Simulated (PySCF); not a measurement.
Work out the structure from these simulated measurements.

Formula: C3H4F2.

* Rotational structure: rotational constants A, B, C: 9.051, 3.812, 2.728 GHz [PBE0-D3(BJ)/def2-SVP]
* Dipole: 0.69 D [CAM-B3LYP/def2-SVPD]
* UV, first state: lowest singlet excitation: 6.80 eV (182 nm, f = 0.004) [TDDFT CAM-B3LYP/def2-SVPD]
* 1H NMR: chemical shifts (computed TMS as zero) by class: 7.29 (1 H), 2.07 (3 H) ppm [GIAO HF/pcSseg-2]
* Valence photoelectron: vertical ionisation energy: 9.74 eV [ΔSCF CAM-B3LYP/def2-SVPD]
* XPS: C1s 291.5, C1s 292.8, C1s 293.1, F1s 693.3, F1s 693.4 eV [ΔSCF SCAN, pcX-2 on the ionised atom, pcseg-1 elsewhere, spin-free X2C]
* UV, strongest line: among the 10 lowest singlet transitions: S3 at 7.33 eV (169 nm, f = 0.397) [TDDFT CAM-B3LYP/def2-SVPD]
* Couplings: largest of the computed one-bond spin–spin couplings (means over like bonds): 19F–13C -318.0, 19F–13C -313.4, 13C–1H +209.0, 13C–1H +136.5 (×3), 13C–13C +123.0, 13C–13C +57.1 Hz [B3LYP/pcJ-1]
* 13C NMR: chemical shifts (computed TMS as zero) by class: 162.1 (1 C), 146.1 (1 C), 12.7 (1 C) ppm [GIAO HF/pcSseg-2]

The electronic properties come from PySCF, for the isolated species, density fitting. Levels stand in brackets. Isolated species at its PBE0-D3(BJ)/def2-SVP geometry, gas phase. NMR values are class means; diastereotopic atoms form classes of their own.

Question: Propose a structure and show how it fits.

Answer: Numbering: `[CH3:1]/[C:2]([F:3])=[CH:4]\[F:5]`. Its formula, C3H4F2, gives 1 degree of unsaturation: 0 rings and 1 π bond in the structure found. 3 carbons fall into 3 classes; from least to most shielded: vinylic C–F carbon [C2] (162.1 ppm), vinylic C–F carbon [C4] (146.1 ppm), allylic carbon [C1] (12.7 ppm). Hydrogen classes from least to most shielded: 1 H on a vinylic C–F carbon, C4 (7.29 ppm), 3 H on an allylic carbon, C1 (2.07 ppm, a mean of values up to 0.7 ppm apart in this geometry). The couplings run between: -318.0 Hz, vinyl fluorine [F5] and vinylic C–F carbon [C4]; -313.4 Hz, vinyl fluorine [F3] and vinylic C–F carbon [C2]; +209.0 Hz, vinylic C–F carbon [C4] and its hydrogen; +136.5 Hz, allylic carbon [C1] and its hydrogen (with 2 like pairs); +123.0 Hz, vinylic C–F carbon [C2] and vinylic C–F carbon [C4]; +57.1 Hz, allylic carbon [C1] and vinylic C–F carbon [C2]. The core levels belong to: C1s 291.5 eV, allylic carbon [C1]; C1s 292.8 eV, vinylic C–F carbon [C4]; C1s 293.1 eV, vinylic C–F carbon [C2]; F1s 693.3 eV, vinyl fluorine [F3]; F1s 693.4 eV, vinyl fluorine [F5]. The first electron is taken from the HOMO, whose largest Löwdin shares are 0.32 on a vinylic C–F carbon, 0.30 on a vinylic C–F carbon, 0.15 on a vinyl fluorine and 0.12 on a vinyl fluorine. The optimised geometry has point group Cs and is an asymmetric top. Structure: `C/C(F)=C\F`. Computed isomers that give other values at the same levels: `C=CC(F)F` (core binding energies: C1s 291.1, C1s 291.3, C1s 295.8, F1s 693.4 (×2) eV); `FC1(F)CC1` (13C chemical shifts (computed TMS as zero) by class: 101.2 (1 C), 9.7 (2 C) ppm); `C/C(F)=C/F` (13C chemical shifts (computed TMS as zero) by class: 153.5 (1 C), 137.7 (1 C), 14.2 (1 C) ppm). The assignments are read from this structure; whether some other isomer fits the data as well wasn't checked.

Time and hardware: 8 timed runs behind this (inputs of 9 atoms) took 7.4 to 25 s of wall time each (median 20 s), on one thread of Arm Neoverse V1 (where recorded). For example: HF/pcSseg-2 NMR shielding (3 runs), 7.4 to 11 s each; B3LYP/pcJ-1 indirect spin-spin coupling, 24 s; TDDFT CAM-B3LYP/def2-SVPD, 24 s; PBE0-D3(BJ)/def2-SVP geometry optimisation, 25 s. Each time covers all that its run computed. Some hosts were shared with other jobs, which can slow a run.
